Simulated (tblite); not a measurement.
**IPEA1-xTB (electronic temperature 1000 K) run of C3H7NO− (SMILES CCN[CH][O-])**

Aim: the energy difference between two shapes of C3H7NO− at IPEA1-xTB (electronic temperature 1000 K), from 2 runs. Input form: an ASE script.

The results are computed with tblite 0.8.0.

6 further runs of the same task are left out: 1 that didn't finish, 5 set aside as unsound or not needed.

**1. The system as given**

C3H7NO− has 12 atoms, charge -1, and is taken as a doublet. As SMILES, `CCN[CH][O-]`. The shape is that of a GFN2-xTB optimisation. This is one conformer, not always the lowest.

Bond lengths: C1–C2 1.538 Å, C2–N3 1.436 Å, N3–C4 1.507 Å, C4–O5 1.297 Å, C1–H6 1.091 Å, C1–H7 1.087 Å, C1–H8 1.093 Å, C2–H9 1.106 Å, C2–H10 1.095 Å, N3–H11 1.022 Å, C4–H12 1.125 Å. Some angles: C1–C2–N3 115.0°, C2–N3–C4 112.4°, N3–C4–O5 118.4°, C1–C2–H9 109.1°, C1–C2–H10 108.8°, N3–C2–H9 109.5°, N3–C2–H10 104.9°, C2–C1–H6 111.2°, C2–C1–H7 108.3°, C2–C1–H8 110.7°.

**2. Energy and gradient at IPEA1-xTB (electronic temperature 1000 K)**

File molecule.xyz:

```xyz
12

C     -1.151260    -0.026070     0.935820
C      0.351730     0.211160     0.714400
N      0.934010    -0.542910    -0.360540
C      0.619980     0.046310    -1.711550
O      0.545480     1.336580    -1.819190
H     -1.538990     0.614970     1.728890
H     -1.672470     0.199270     0.008710
H     -1.342810    -1.068020     1.203440
H      0.894370    -0.004850     1.653260
H      0.507790     1.260220     0.440430
H      0.591280    -1.505970    -0.351990
H      1.260890    -0.520680    -2.441680
```

File script.py:

```python
# IPEA1-xTB energy and gradient with ASE
import json
import numpy as np
from ase.io import read
from tblite.ase import TBLite
from ase.units import Hartree
from ase.units import Debye

mol = read("molecule.xyz")
start = mol.get_positions()

mol.calc = TBLite(
    method="IPEA1-xTB",
    charge=-1,
    multiplicity=2,
    accuracy=0.1,
    mixer_damping=0.8,
    guess="eeq",
    electronic_temperature=1000,
)
print(f"Potential energy: {mol.get_potential_energy() / Hartree:.6f} Eh")
print(f"Dipole: {np.linalg.norm(mol.get_dipole_moment()) / Debye:.4f} D")
for a, q in zip(mol, mol.get_charges()):
    print(f"{a.symbol}{a.index + 1} {q:+.4f}")
print("Forces (eV/angstrom):")
for a, F in zip(mol, mol.get_forces()):
    print(f"{a.symbol:<2} {F[0]:11.6f} {F[1]:11.6f} {F[2]:11.6f}")
json.dump(dict(energy=mol.get_potential_energy(), forces=mol.get_forces().tolist(), dipole=mol.get_dipole_moment().tolist(), charges=mol.get_charges().tolist(),
               symbols=mol.get_chemical_symbols(), start=start.tolist(), final=mol.positions.tolist()), open("results.json", "w"))
```

Run with:

```console
$ python script.py
```

What it wrote:

```text
------------------------------------------------------------
  cycle        total energy    energy error   density error
------------------------------------------------------------
      1     -19.49022729696  -1.9716103E+01   4.5864368E-01
      2     -18.84069218869   6.4953511E-01   4.2420577E-01
      3     -19.20787091010  -3.6717872E-01   3.0127084E-01
      4     -18.91850895517   2.8936195E-01   3.0866219E-01
      5     -19.85033670527  -9.3182775E-01   4.1464017E-02
      6     -19.85601483301  -5.6781277E-03   2.8083054E-02
      7     -19.85979838301  -3.7835500E-03   1.0288539E-02
      8     -19.84699838877   1.2799994E-02   3.6235953E-02
      9     -19.86019942923  -1.3201040E-02   4.2135865E-03
     10     -19.86036349893  -1.6406970E-04   1.2829985E-03
     11     -19.86037085246  -7.3535265E-06   9.0907077E-04
     12     -19.86037529335  -4.4408973E-06   4.1031888E-04
     13     -19.86037593562  -6.4226941E-07   1.8607433E-04
     14     -19.86037624171  -3.0608773E-07   1.5973961E-05
     15     -19.86037624418  -2.4731222E-09   4.4062769E-06
     16     -19.86037624437  -1.8244606E-10   1.6003824E-06
------------------------------------------------------------

 total:                                   0.006 sec
Potential energy: -19.860376 Eh
Dipole: 5.8130 D
C1 -0.0564
C2 +0.0253
N3 -0.3071
C4 +0.0648
O5 -0.4699
H6 -0.0579
H7 -0.0420
H8 -0.0572
H9 -0.0606
H10 -0.0267
H11 +0.0705
H12 -0.0829
Forces (eV/angstrom):
C     0.488670   -0.241686   -0.285468
C    -0.020014    0.614889    0.838304
N    -1.080636    0.175036   -2.073909
C     1.646277    1.700943    1.054803
O     0.029719   -2.844083    0.188001
H     0.076186   -0.014080   -0.013496
H    -0.269929   -0.007793   -0.027247
H    -0.029071    0.053642   -0.005439
H    -0.213269    0.179524   -0.448795
H    -0.022411   -0.034687    0.424831
H     0.289137    0.121296   -0.007826
H    -0.894659    0.296999    0.356241
```

Wall time 0.4 s (1 thread of Intel Xeon 6975P-C (Granite Rapids), shared host).

**3. The distorted shape**

File geom.xyz:

```xyz
12

C     -1.068551    -0.023863     0.881358
C      0.240792     0.118171     0.716400
N      0.950782    -0.562723    -0.416155
C      0.664802     0.020174    -1.703308
O      0.574162     1.278495    -1.834981
H     -1.473820     0.506964     1.694448
H     -1.743501     0.197290    -0.005452
H     -1.348668    -1.048725     1.207069
H      0.911181     0.027904     1.744231
H      0.525923     1.205998     0.436854
H      0.564979    -1.517115    -0.270556
H      1.265808    -0.462394    -2.450449
```

File job.py:

```python
# IPEA1-xTB energy and gradient with ASE
import json
import numpy as np
from ase.io import read
from tblite.ase import TBLite
from ase.units import Hartree
from ase.units import Debye

system = read("geom.xyz")
start = system.get_positions()

system.calc = TBLite(
    method="IPEA1-xTB",
    charge=-1,
    multiplicity=2,
    accuracy=0.1,
    mixer_damping=0.8,
    guess="eeq",
    electronic_temperature=1000,
)
print(f"Potential energy: {system.get_potential_energy() / Hartree:.6f} Eh")
print(f"Dipole: {np.linalg.norm(system.get_dipole_moment()) / Debye:.4f} D")
print("Charges:", np.round(system.get_charges(), 4))
print("Forces (eV/angstrom):")
for a, F in zip(system, system.get_forces()):
    print(f"{a.symbol:<2} {F[0]:11.6f} {F[1]:11.6f} {F[2]:11.6f}")
json.dump(dict(energy=system.get_potential_energy(), forces=system.get_forces().tolist(), dipole=system.get_dipole_moment().tolist(), charges=system.get_charges().tolist(),
               symbols=system.get_chemical_symbols(), start=start.tolist(), final=system.positions.tolist()), open("results.json", "w"))
```

Run with:

```console
$ python job.py
```

What it wrote:

```text
------------------------------------------------------------
  cycle        total energy    energy error   density error
------------------------------------------------------------
      1     -19.40314912345  -1.9663040E+01   4.5880713E-01
      2     -18.55576499093   8.4738413E-01   4.5605733E-01
      3     -19.17505918411  -6.1929419E-01   2.8247517E-01
      4     -19.01457179025   1.6048739E-01   2.7952474E-01
      5     -19.74386026160  -7.2928847E-01   6.4349995E-02
      6     -19.76022116881  -1.6360907E-02   6.5581993E-02
      7     -19.77140728230  -1.1186113E-02   5.5729326E-02
      8     -19.78928291728  -1.7875635E-02   3.5027343E-02
      9     -19.79025967164  -9.7675436E-04   3.1576749E-02
     10     -19.79935018447  -9.0905128E-03   1.3159047E-02
     11     -19.80120924108  -1.8590566E-03   3.7295408E-03
     12     -19.80133227087  -1.2302979E-04   3.9330979E-04
     13     -19.80130581969   2.6451180E-05   1.5481411E-03
     14     -19.80133100624  -2.5186549E-05   3.9101201E-04
     15     -19.80133266267  -1.6564232E-06   1.3026943E-05
     16     -19.80133266315  -4.8400395E-10   8.0698068E-06
     17     -19.80133266342  -2.7083402E-10   4.8410635E-06
     18     -19.80133266330   1.2467183E-10   5.8497956E-06
     19     -19.80133266363  -3.3547920E-10   1.8449266E-06
------------------------------------------------------------

 total:                                   0.007 sec
Potential energy: -19.801333 Eh
Dipole: 5.2488 D
Charges: [-0.0403  0.0365 -0.3001  0.0879 -0.4602 -0.0639 -0.0529 -0.0747 -0.0806
 -0.0428  0.0648 -0.0737]
Forces (eV/angstrom):
C   -10.193383   -3.602739   -0.317341
C    13.596047    5.379762   -0.133787
N    -2.519721   -1.271489    1.776558
C     0.704542    1.401128    0.973767
O    -0.425727   -0.524146    0.425840
H    -0.562671    1.797290    1.463068
H     1.216979   -0.216867    1.001300
H     0.051971   -0.184542   -0.600922
H    -2.223512   -0.485885   -3.292198
H    -0.867857   -1.320533    0.854742
H     1.008400    0.395429   -1.296271
H     0.214932   -1.367407   -0.854756
```

It took 0.42 s on 1 thread of Intel Xeon 6975P-C (Granite Rapids), shared host.

**4. What came out**

Level: IPEA1-xTB (electronic temperature 1000 K).

| quantity | value |
| --- | --- |
| first shape: total energy | -19.86038 Eh |
| first shape: largest force on an atom | 2.850 eV/Å |
| distorted shape: total energy | -19.80133 Eh |
| distorted shape: largest force on an atom | 14.622 eV/Å |
| energy change with the atoms displaced | 1.607 eV |

With the atoms displaced the energy rises by 1.61 eV (155 kJ/mol). The first shape isn't relaxed at this level, so the change isn't measured from a minimum. The largest force (first shape) is 2.85 eV/Å: the shape isn't a stationary point for this species at this level. Mulliken charges (distorted shape) run from -0.46 on O5 to +0.09 on C4.
